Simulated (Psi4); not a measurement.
# CH3BCl (SMILES C[B]Cl) at U-wB97X/aug-cc-pVDZ

What is the vertical ionisation energy of CH3BCl at U-wB97X/aug-cc-pVDZ? 

The calculation is run with Psi4 1.11.

3 further runs of the same task are left out: 3 set aside as unsound or not needed.

## Step 1: The system as given

CH3BCl has 6 atoms, charge 0, and is taken as a doublet. As SMILES, `C[B]Cl`. Geometry: relaxed at PBE0-D4/def2-TZVP.

Bond lengths: C1–B2 1.544 Å, B2–Cl3 1.727 Å, C1–H4 1.099 Å, C1–H5 1.095 Å, C1–H6 1.091 Å. Angles: C1–B2–Cl3 126.1°, B2–C1–H4 106.5°, B2–C1–H5 113.2°, B2–C1–H6 113.0°, H4–C1–H5 107.2°, H4–C1–H6 106.6°, H5–C1–H6 109.9°.

## Step 2: A single-point energy at U-wB97X/aug-cc-pVDZ

Input file run_ase.py:

```python
import numpy as np
from ase.calculators.psi4 import Psi4
from ase import Atoms

atoms = Atoms(['C', 'B', 'Cl', 'H', 'H', 'H'], positions=[
    [-0.289900, 0.325200, -0.312400],
    [0.195300, -1.059500, 0.167700],
    [1.467800, -1.355700, 1.297800],
    [-1.073500, 0.641700, 0.390700],
    [0.494200, 1.088800, -0.289700],
    [-0.752000, 0.295400, -1.300400],
])
calc = Psi4(atoms=atoms, method='wb97x', basis='aug-cc-pVDZ', memory='2200MB', num_threads=1, charge=0, multiplicity=2, label='psi4-calc', reference='uks')
calc.psi4.set_options({'puream': True, 'e_convergence': 1e-09, 'd_convergence': 1e-08, 'scf_type': 'pk', 'dft_radial_points': 99, 'dft_spherical_points': 590, 'maxiter': 100})
atoms.calc = calc

print(f'energy: {atoms.get_potential_energy():.6f} eV')
```

Started as:

```console
python run_ase.py
```

psi4-calc.dat:

```text
[...]
  Running in c1 symmetry.
[...]
  Nuclear repulsion =   76.029351716677795
[...]
  Multiplicity = 2
[...]
  Nalpha       = 16
  Nbeta        = 15
[...]
    Number of basis functions: 100
[...]
   @UKS iter   1:  -524.76134830101012   -4.28375e-01   5.46032e-03 ADIIS/DIIS
[...]
   @UKS iter  15:  -524.91987645503968   -3.52429e-12   3.82267e-09 DIIS
[...]
   @S^2 Observed:                7.526634941E-01
[...]
    Orbital Energies [Eh]
    ---------------------
    Alpha Occupied:
       1A   -101.527691     2A    -10.268203     3A     -9.565632
       4A     -7.324411     5A     -7.319377     6A     -7.317963
       7A     -6.916993     8A     -0.985377     9A     -0.852996
      10A     -0.605237    11A     -0.540531    12A     -0.531772
      13A     -0.504721    14A     -0.459542    15A     -0.451349
      16A     -0.292843
    Alpha Virtual:
      17A      0.030764    18A      0.040594    19A      0.054370
      20A      0.057083    21A      0.061044    22A      0.083723
      23A      0.092441    24A      0.103063    25A      0.142747
[...]
  @UKS Final Energy:  -524.91987645503968
   => Energetics <=
    Nuclear Repulsion Energy =             76.0293517166777946
    One-Electron Energy =                -871.9092646295143822
    Two-Electron Energy =                 299.7083002009310917
    DFT Exchange-Correlation Energy =     -28.7482637431341956
    Empirical Dispersion Energy =           0.0000000000000000
    VV10 Nonlocal Energy =                  0.0000000000000000
    Total Energy =                       -524.9198764550396845
[...]
 Multipole Moments:
 ------------------------------------------------------------------------------------
     Multipole            Electronic (a.u.)      Nuclear  (a.u.)        Total (a.u.)
 ------------------------------------------------------------------------------------
 L = 1.  Multiply by 2.5417464519 to convert [e a0] to [Debye]
 Dipole X            :          3.3156289           -3.5303973           -0.2147684
 Dipole Y            :         -4.4649009            4.9722252            0.5073243
 Dipole Z            :          2.9475710           -3.1260542           -0.1784832
 Magnitude           :                                                    0.5791025
[...]
```

Standard output:

```text
energy: -14283.797390 eV
```

Wall time 53 s (1 thread of AMD EPYC 7R43 (Zen 3), shared host); peak memory 1.1 GiB.

## Step 3: The singlet cation: energy and gradient at wB97X/aug-cc-pVDZ

Input file ch3bcl.json:

```json
{
 "schema_name": "qcschema_input",
 "schema_version": 1,
 "molecule": {
  "schema_name": "qcschema_molecule",
  "schema_version": 2,
  "symbols": ["C", "B", "Cl", "H", "H", "H"],
  "geometry": [-0.5478316, 0.61453894, -0.59035044, 0.36906351, -2.00216483, 0.31690707, 2.77374001, -2.56190171, 2.45248656, -2.02862099, 1.21263725, 0.738316, 0.93390265, 2.0575338, -0.54745366, -1.42107405, 0.5582251, -2.45739985],
  "molecular_charge": 1,
  "molecular_multiplicity": 1,
  "fix_symmetry": "c1",
  "fix_com": true,
  "fix_orientation": true
 },
 "driver": "gradient",
 "model": {
  "method": "wb97x",
  "basis": "aug-cc-pVDZ"
 },
 "keywords": {
  "puream": true,
  "e_convergence": 1e-09,
  "d_convergence": 1e-08,
  "scf_type": "pk",
  "dft_radial_points": 99,
  "dft_spherical_points": 590
 }
}
```

Started as:

```console
psi4 --qcschema ch3bcl.json -n 1 --memory 2200MB
```

stdout:

```text
[...]
  Running in c1 symmetry.
[...]
  Nuclear repulsion =   76.029351733043185
[...]
  Multiplicity = 1
[...]
  Nalpha       = 15
  Nbeta        = 15
[...]
    Number of basis functions: 100
[...]
   @RKS iter   1:  -524.47930220111800   -1.46329e-01   5.12553e-03 ADIIS/DIIS
[...]
   @RKS iter  12:  -524.62303794365482   -5.34328e-12   4.28986e-09 DIIS
[...]
    Orbital Energies [Eh]
    ---------------------
    Doubly Occupied:
       1A   -101.802937     2A    -10.509580     3A     -9.837079
       4A     -7.597227     5A     -7.589760     6A     -7.589425
       7A     -7.269772     8A     -1.244130     9A     -1.088594
      10A     -0.853026    11A     -0.767823    12A     -0.759976
      13A     -0.752208    14A     -0.702476    15A     -0.690617
[...]
  @RKS Final Energy:  -524.62303794365482
   => Energetics <=
    Nuclear Repulsion Energy =             76.0293517330431854
    One-Electron Energy =                -863.8436428729639829
    Two-Electron Energy =                 291.7765923969283222
    DFT Exchange-Correlation Energy =     -28.5853392006624105
    Empirical Dispersion Energy =           0.0000000000000000
    VV10 Nonlocal Energy =                  0.0000000000000000
    Total Energy =                       -524.6230379436548219
[...]
 Multipole Moments:
 ------------------------------------------------------------------------------------
     Multipole            Electronic (a.u.)      Nuclear  (a.u.)        Total (a.u.)
 ------------------------------------------------------------------------------------
 L = 1.  Multiply by 2.5417464519 to convert [e a0] to [Debye]
 Dipole X            :        -42.7337865           43.1961157            0.4623292
 Dipole Y            :         44.6727271          -46.0475234           -1.3747963
 Dipole Z            :        -37.0282104           37.4681667            0.4399563
 Magnitude           :                                                    1.5157093
[...]
  -Total Gradient:
     Atom            X                  Y                   Z
    ------   -----------------  -----------------  -----------------
       1        0.029061100646     0.027434785864     0.017372727612
       2       -0.066165829826    -0.052538630792    -0.050762624441
       3        0.040204881570     0.020279141428     0.032986281631
       4        0.004096405570     0.001180261943    -0.003297331898
       5       -0.010784492051     0.007598544031    -0.001732984554
       6        0.003581339656    -0.003931635456     0.005423143460
[...]
```

The result, in JSON:

```text
{
 "driver": "gradient",
 "model": {
  "method": "wb97x",
  "basis": "aug-cc-pVDZ"
 },
 "success": true,
 "return_result": [0.029061100645888908, 0.02743478586422144, 0.017372727611638685, -0.06616582982636536, -0.05253863079228413, -0.050762624441422266, 0.04020488156958821, 0.020279141427833595, 0.032986281630967895, 0.0040964055700326435, 0.0011802619432385586, -0.0032973318976508986, -0.010784492051271688, 0.007598544030660501, -0.0017329845542576432, 0.0035813396562257155, -0.003931635456433795, 0.005423143459605734],
 "properties": {
  "calcinfo_nbasis": 100,
  "calcinfo_nmo": 100,
  "calcinfo_nalpha": 15,
  "calcinfo_nbeta": 15,
  "calcinfo_natom": 6,
  "nuclear_repulsion_energy": 76.02935173304319,
  "return_energy": -524.6230379436548,
  "return_gradient": [0.029061100645888908, 0.02743478586422144, 0.017372727611638685, -0.06616582982636536, -0.05253863079228413, -0.050762624441422266, 0.04020488156958821, 0.020279141427833595, 0.032986281630967895, 0.0040964055700326435, 0.0011802619432385586, -0.0032973318976508986, -0.010784492051271688, 0.007598544030660501, -0.0017329845542576432, 0.0035813396562257155, -0.003931635456433795, 0.005423143459605734],
  "scf_one_electron_energy": -863.843642872964,
  "scf_two_electron_energy": 291.7765923969283,
  "scf_xc_energy": -28.58533920066241,
  "scf_dipole_moment": [0.46232920968110847, -1.3747962897019619, 0.4399563054815516],
  "scf_total_energy": -524.6230379436548,
  "scf_total_gradient": [0.029061100645888908, 0.02743478586422144, 0.017372727611638685, -0.06616582982636536, -0.05253863079228413, -0.050762624441422266, 0.04020488156958821, 0.020279141427833595, 0.032986281630967895, 0.0040964055700326435, 0.0011802619432385586, -0.0032973318976508986, -0.010784492051271688, 0.007598544030660501, -0.0017329845542576432, 0.0035813396562257155, -0.003931635456433795, 0.005423143459605734],
  "scf_iterations": 12
 }
}
```

Run time: 57 s. Hardware: 1 thread of AMD EPYC 7R43 (Zen 3), shared host; peak memory 1.1 GiB.

## Step 4: Outcome

At U-wB97X/aug-cc-pVDZ:

| quantity | value |
| --- | --- |
| doublet CH3BCl: total energy | -524.91988 Eh |
| doublet CH3BCl: dipole moment | 1.47 D |
| doublet CH3BCl: HOMO energy (highest over α and β) | -7.97 eV |
| doublet CH3BCl: LUMO energy (lowest over α and β) | -0.05 eV |
| doublet CH3BCl: ⟨S²⟩ | 0.753 |
| singlet cation: total energy | -524.62304 Eh |
| singlet cation: HOMO energy | -18.79 eV |
| singlet cation: LUMO energy | -7.93 eV |
| singlet cation: HOMO–LUMO gap | 10.86 eV |
| singlet cation: largest force on an atom | 5.068 eV/Å |
| vertical ionisation energy (to the singlet cation) | 8.077 eV |

In words: Removing an electron at fixed nuclei costs 8.08 eV (186 kcal/mol). Only the singlet of the ionised species was computed; a triplet could lie lower.
